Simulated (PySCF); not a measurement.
# C₄H₇N: runs on many settings

Aim: see how C₄H₇N (`[H]/N=C\CC=C`) answers to the choice of functional, basis, grid and SCF options, and what happens with inputs that are wrong on purpose.

The runs use PySCF 2.14.0, with density-fitted response routines of our own; the level of theory stands in each step. All values are computed, except where a source is named. Atoms count from 0, in the outputs and in this text.

## 1. The molecule as given

12 atoms, charge 0, multiplicity 1; geometry from: GFN2-xTB.

Bonds of the start (Å): C0–C1 1.32, C1–C2 1.50, C2–C3 1.51, C3–N4 1.25, C0–H5 1.08, C0–H6 1.08, C1–H7 1.08, C2–H8 1.09, C2–H9 1.09, C3–H10 1.09, N4–H11 1.02.

## 2. J couplings: PBE0/IGLO-II

Job settings and geometry (Å):

```
{"job": {"kind": "j", "xc": "PBE0", "basis": "IGLO-II"}, "charge": 0, "multiplicity": 1}
C      1.998590     0.413383     0.384532
C      0.880931     0.191940    -0.281488
C     -0.241894    -0.670636     0.210223
C     -1.379637     0.208845     0.661974
N     -2.546112     0.265619     0.214001
H      2.192440    -0.047295     1.339604
H      2.770151     1.059488     0.002077
H      0.706252     0.671845    -1.235511
H      0.091656    -1.267475     1.062542
H     -0.584338    -1.338237    -0.585563
H     -1.137974     0.887508     1.475962
H     -2.748865    -0.375671    -0.553733
```

With the program's defaults for keys left out, this is: PBE0/IGLO-II indirect spin-spin coupling, non-relativistic, gas phase.

Run with:

```bash
$ OMP_NUM_THREADS=1 python probes_run.py task.json out
```

This one command runs all jobs of the session in turn.

The program printed:

```text
coarse grid: 9752 points
cycle   1  E = -211.1022528439  dE =  5.331e-01  |g| = 4.360e-01  |ddm| = 2.571e+00
cycle   2  E = -211.0677079859  dE =  3.454e-02  |g| = 6.065e-01  |ddm| = 8.799e-01
cycle   3  E = -211.1454755274  dE = -7.777e-02  |g| = 1.239e-01  |ddm| = 5.076e-01
cycle   4  E = -211.1488077497  dE = -3.332e-03  |g| = 3.572e-02  |ddm| = 9.958e-02
cycle   5  E = -211.1491058465  dE = -2.981e-04  |g| = 6.242e-03  |ddm| = 3.095e-02
cycle   6  E = -211.1491119098  dE = -6.063e-06  |g| = 3.492e-03  |ddm| = 5.981e-03
cycle   7  E = -211.1491148680  dE = -2.958e-06  |g| = 5.448e-04  |ddm| = 2.347e-03
final grid: 93432 points
cycle   8  E = -211.1357405960  dE = -5.490e-05  |g| = 6.472e-03  |ddm| = 2.149e-02
cycle   9  E = -211.1357407148  dE = -1.188e-07  |g| = 6.415e-03  |ddm| = 9.418e-03
cycle  10  E = -211.1357506862  dE = -9.971e-06  |g| = 4.425e-04  |ddm| = 4.857e-03
cycle  11  E = -211.1357506947  dE = -8.508e-09  |g| = 3.920e-04  |ddm| = 4.779e-04
cycle  12  E = -211.1357507271  dE = -3.242e-08  |g| = 4.890e-05  |ddm| = 2.588e-04
cycle  13  E = -211.1357507276  dE = -4.165e-10  |g| = 2.505e-05  |ddm| = 5.059e-05
converged SCF energy = -211.1357507276

Indirect spin-spin couplings (Hz)
  i      j    bonds     total        FC       PSO       DSO        SD
  0 C    1 C    1     74.227    83.373    -9.285     0.139         -
  0 C    2 C    2     -0.256     0.151    -0.360    -0.047         -
  0 C    3 C    3      3.259     3.239     0.048    -0.028         -
  0 C    5 H    1    143.831   143.018     0.193     0.620         -
  0 C    6 H    1    146.872   146.084     0.209     0.579         -
  0 C    7 H    2     -0.368     1.353    -1.160    -0.561         -
  0 C    8 H    3      7.041     7.394    -0.351    -0.002         -
  0 C    9 H    3      6.958     7.088     0.321    -0.452         -
  0 C   10 H    4     -0.179    -0.155    -0.027     0.003         -
  0 C   11 H    5      0.254     0.286     0.239    -0.271         -
  1 C    2 C    1     38.842    39.832    -1.203     0.212         -
  1 C    3 C    2     -4.522    -4.402    -0.169     0.049         -
  1 C    4 N    3     -1.102    -0.983    -0.115     0.024    -0.028
  1 C    5 H    2     -3.844    -1.960    -1.352    -0.531         -
  1 C    6 H    2     -2.136    -0.331    -1.255    -0.550         -
  1 C    7 H    1    146.137   145.376    -0.085     0.846         -
  1 C    8 H    2     -7.742    -7.448    -0.145    -0.148         -
  1 C    9 H    2     -7.101    -6.985     0.006    -0.122         -
  1 C   10 H    3      1.627     1.560     0.018     0.049         -
  1 C   11 H    4     -1.590    -1.571     0.126    -0.145         -
  2 C    3 C    1     31.533    32.766    -1.464     0.231         -
  2 C    4 N    2      3.625     2.878     0.751     0.033    -0.037
  2 C    5 H    3      7.664     7.812    -0.142    -0.006         -
  2 C    6 H    3     11.553    11.672     0.365    -0.484         -
  2 C    7 H    2      3.978     4.157     0.046    -0.226         -
  2 C    8 H    1    119.737   118.166     0.666     0.905         -
  2 C    9 H    1    121.292   119.743     0.645     0.903         -
  2 C   10 H    2     14.633    14.831     0.012    -0.211         -
  2 C   11 H    3     11.154    11.437    -0.285     0.001         -
  3 C    4 N    1     -4.001   -10.018     7.990    -0.044    -1.929
  3 C    5 H    4     -2.339    -2.297     0.010    -0.052         -
  3 C    6 H    4     -2.458    -2.436     0.211    -0.233         -
  3 C    7 H    3      2.155     2.108     0.035     0.011         -
  3 C    8 H    2     -7.055    -6.966    -0.052    -0.037         -
  3 C    9 H    2     -7.345    -7.014    -0.222    -0.108         -
  3 C   10 H    1    163.626   163.379    -0.710     0.957         -
  3 C   11 H    2     -9.623    -6.435    -2.426    -0.762         -
  4 N    8 H    3     -1.725    -1.829    -0.080     0.192    -0.007
  4 N    9 H    3     -1.038    -1.413     0.242     0.050     0.083
  4 N   10 H    2    -13.356   -14.685     1.213     0.231    -0.116
  4 N   11 H    1    -45.434   -44.530    -0.651    -0.242    -0.010
  5 H    6 H    2     -3.613    -3.633     3.545    -3.525         -
  5 H    7 H    3     15.158    15.807     2.705    -3.354         -
  5 H    8 H    4     -0.718    -0.761    -1.429     1.472         -
  5 H    9 H    4     -2.164    -1.986     1.238    -1.416         -
  6 H    7 H    3     10.075    10.576     0.229    -0.730         -
  6 H    8 H    4     -0.653    -0.435     1.494    -1.712         -
  6 H    9 H    4     -1.642    -1.468     1.522    -1.696         -
  7 H    8 H    3      9.648     9.865     2.659    -2.876         -
  7 H    9 H    3      5.132     5.190     0.234    -0.292         -
  7 H   10 H    4     -0.293    -0.201     0.762    -0.854         -
  8 H    9 H    2    -12.362   -12.358     2.231    -2.235         -
  8 H   10 H    3      2.506     2.565     0.396    -0.455         -
  8 H   11 H    4     -2.628    -2.448     1.153    -1.333         -
  9 H   10 H    3      7.157     7.384     2.665    -2.891         -
  9 H   11 H    4     -0.906    -0.871    -1.799     1.765         -
 10 H   11 H    3     23.541    24.387     3.438    -4.283         -
```

Run time: 16 s. Hardware: 1 thread of Intel Xeon Platinum 8259CL at 2.50GHz, shared host; peak memory 0.63 GiB.

Couplings of 1 Hz or more, nine at most for each number of bonds, with means over like pairs (isotopes 13C, 1H, 15N):

```csv
pair,bonds,J (Hz),Fermi contact (Hz),dihedral (°)
C3–H10,1,163.6,163.4,–
C0–H6,1,146.9,146.1,–
C1–H7,1,146.1,145.4,–
C0–H5,1,143.8,143.0,–
C2–H8,1,120.5,119.0,–
C0–C1,1,74.2,83.4,–
N4–H11,1,-45.4,-44.5,–
C1–C2,1,38.8,39.8,–
C2–C3,1,31.5,32.8,–
C2–H10,2,14.6,14.8,–
N4–H10,2,-13.4,-14.7,–
H8–H9,2,-12.4,-12.4,–
C3–H11,2,-9.6,-6.4,–
C1–H8,2,-7.4,-7.2,–
C3–H8,2,-7.2,-7.0,–
C1–C3,2,-4.5,-4.4,–
C2–H7,2,4.0,4.2,–
C1–H5,2,-3.8,-2.0,–
H10–H11,3,23.5,24.4,180
H5–H7,3,15.2,15.8,180
C2–H6,3,11.6,11.7,-179
C2–H11,3,11.2,11.4,0
H6–H7,3,10.1,10.6,-1
C2–H5,3,7.7,7.8,2
H7–H8,3,7.4,7.5,–
C0–H8,3,7.0,7.2,–
H8–H10,3,4.8,5.0,–
C3–H6,4,-2.5,-2.4,–
C3–H5,4,-2.3,-2.3,–
H8–H11,4,-1.8,-1.7,–
C1–H11,4,-1.6,-1.6,–
H5–H8,4,-1.4,-1.4,–
H6–H8,4,-1.1,-1.0,–
```

The spin-dipole term was solved for some atoms only; pairs without it lack that part.

Quadrupole couplings from the field gradients of the same density:

```csv
atom,isotope,eQq/h (MHz),η
N4,14N,-4.879,0.38
```

## 3. Indirect couplings: OLYP/6-311G** in chloroform

Settings changed since step 2:

```diff
@@ -1,2 +1,2 @@
-{"job": {"kind": "j", "xc": "PBE0", "basis": "IGLO-II"}, "charge": 0, "multiplicity": 1}
+{"job": {"kind": "j", "xc": "OLYP", "basis": "6-311G**", "solvent": "chloroform"}, "charge": 0, "multiplicity": 1}
 C      1.998590     0.413383     0.384532
```

Level: OLYP/6-311G** indirect spin-spin coupling, non-relativistic, IEF-PCM chloroform.

The program printed:

```text
coarse grid: 9752 points
cycle   1  E = -211.2596425781  dE =  4.113e-01  |g| = 5.404e-01  |ddm| = 2.669e+00
cycle   2  E = -211.1576024756  dE =  1.020e-01  |g| = 8.514e-01  |ddm| = 1.279e+00
cycle   3  E = -211.3257287812  dE = -1.681e-01  |g| = 2.160e-01  |ddm| = 8.102e-01
cycle   4  E = -211.3368426979  dE = -1.111e-02  |g| = 3.618e-02  |ddm| = 1.602e-01
cycle   5  E = -211.3371076137  dE = -2.649e-04  |g| = 1.431e-02  |ddm| = 3.523e-02
cycle   6  E = -211.3371484400  dE = -4.083e-05  |g| = 6.415e-03  |ddm| = 1.263e-02
cycle   7  E = -211.3371588302  dE = -1.039e-05  |g| = 1.411e-03  |ddm| = 4.934e-03
cycle   8  E = -211.3371593273  dE = -4.971e-07  |g| = 2.968e-04  |ddm| = 1.260e-03
final grid: 93432 points
cycle   9  E = -211.3175031058  dE = -8.191e-05  |g| = 6.784e-03  |ddm| = 3.758e-02
cycle  10  E = -211.3174897394  dE =  1.337e-05  |g| = 9.790e-03  |ddm| = 1.389e-02
cycle  11  E = -211.3175140115  dE = -2.427e-05  |g| = 2.806e-03  |ddm| = 8.571e-03
cycle  12  E = -211.3175158401  dE = -1.829e-06  |g| = 3.094e-04  |ddm| = 1.915e-03
cycle  13  E = -211.3175158597  dE = -1.952e-08  |g| = 9.018e-05  |ddm| = 2.524e-04
cycle  14  E = -211.3175158613  dE = -1.656e-09  |g| = 3.398e-05  |ddm| = 7.557e-05
cycle  15  E = -211.3175158616  dE = -2.228e-10  |g| = 1.654e-05  |ddm| = 3.022e-05
converged SCF energy = -211.3175158616

Indirect spin-spin couplings (Hz)
  i      j    bonds     total        FC       PSO       DSO        SD
  0 C    1 C    1     74.358    82.764    -8.552     0.146         -
  0 C    2 C    2     -0.014     0.382    -0.349    -0.047         -
  0 C    3 C    3      2.555     2.544     0.040    -0.028         -
  0 C    5 H    1    140.807   139.657     0.532     0.618         -
  0 C    6 H    1    142.715   141.555     0.581     0.580         -
  0 C    7 H    2      1.370     3.051    -1.119    -0.562         -
  0 C    8 H    3      6.918     7.257    -0.338    -0.001         -
  0 C    9 H    3      6.289     6.465     0.277    -0.452         -
  0 C   11 H    5      0.275     0.331     0.215    -0.271         -
  1 C    2 C    1     35.213    36.233    -1.234     0.214         -
  1 C    3 C    2     -3.590    -3.455    -0.184     0.049         -
  1 C    4 N    3     -0.729    -0.642    -0.098     0.024    -0.013
  1 C    5 H    2     -2.541    -0.706    -1.303    -0.532         -
  1 C    6 H    2     -0.536     1.225    -1.210    -0.551         -
  1 C    7 H    1    142.293   141.197     0.255     0.841         -
  1 C    8 H    2     -6.677    -6.399    -0.129    -0.150         -
  1 C    9 H    2     -5.870    -5.750     0.005    -0.125         -
  1 C   10 H    3      1.269     1.216     0.003     0.050         -
  1 C   11 H    4     -1.362    -1.336     0.119    -0.145         -
  2 C    3 C    1     28.823    30.109    -1.518     0.231         -
  2 C    4 N    2      3.447     2.727     0.716     0.031    -0.027
  2 C    5 H    3      7.024     7.169    -0.138    -0.006         -
  2 C    6 H    3     10.850    11.030     0.306    -0.486         -
  2 C    7 H    2      4.672     4.881     0.019    -0.228         -
  2 C    8 H    1    117.533   115.774     0.865     0.894         -
  2 C    9 H    1    119.956   118.229     0.837     0.889         -
  2 C   10 H    2     14.329    14.565    -0.025    -0.212         -
  2 C   11 H    3     10.683    10.963    -0.282     0.001         -
  3 C    4 N    1     -3.185    -9.253     7.316    -0.049    -1.198
  3 C    5 H    4     -1.783    -1.755     0.024    -0.052         -
  3 C    6 H    4     -1.922    -1.886     0.198    -0.234         -
  3 C    7 H    3      1.587     1.540     0.036     0.010         -
  3 C    8 H    2     -5.790    -5.706    -0.043    -0.040         -
  3 C    9 H    2     -6.280    -5.973    -0.197    -0.110         -
  3 C   10 H    1    159.989   159.426    -0.392     0.955         -
  3 C   11 H    2     -8.834    -5.743    -2.327    -0.764         -
  4 N    8 H    3     -1.171    -1.304    -0.042     0.189    -0.015
  4 N    9 H    3     -0.968    -1.357     0.274     0.046     0.070
  4 N   10 H    2    -13.537   -14.854     1.146     0.231    -0.059
  4 N   11 H    1    -43.555   -42.332    -0.898    -0.247    -0.077
  5 H    6 H    2     -1.730    -1.472     3.294    -3.552         -
  5 H    7 H    3     13.684    14.679     2.375    -3.370         -
  5 H    8 H    4     -0.487    -0.678    -1.287     1.478         -
  5 H    9 H    4     -1.936    -1.664     1.149    -1.422         -
  5 H   11 H    6     -0.157     0.019     0.810    -0.986         -
  6 H    7 H    3      8.948     9.399     0.285    -0.736         -
  6 H    8 H    4     -0.646    -0.266     1.339    -1.718         -
  6 H    9 H    4     -1.406    -1.099     1.396    -1.703         -
  6 H   11 H    6     -0.193    -0.015     0.783    -0.961         -
  7 H    8 H    3      8.452     8.959     2.383    -2.890         -
  7 H    9 H    3      4.644     4.667     0.274    -0.297         -
  7 H   10 H    4     -0.282    -0.158     0.733    -0.857         -
  8 H    9 H    2    -10.858   -10.737     2.146    -2.267         -
  8 H   10 H    3      1.975     2.009     0.422    -0.457         -
  8 H   11 H    4     -2.541    -2.283     1.079    -1.338         -
  9 H   10 H    3      5.915     6.429     2.389    -2.903         -
  9 H   11 H    4     -0.694    -0.842    -1.631     1.779         -
 10 H   11 H    3     22.875    24.155     3.027    -4.308         -
```

It took 10 s on 1 thread of Intel Xeon Platinum 8259CL at 2.50GHz, shared host; peak memory 0.53 GiB.

The basis is not made for couplings: without tight functions at the nuclei these values are rough.

This run: J(C3,H10) 160.0 Hz, J(C0,H6) 142.7 Hz, J(C1,H7) 142.3 Hz (means over like pairs).

(Continued in part 2 of 2.)
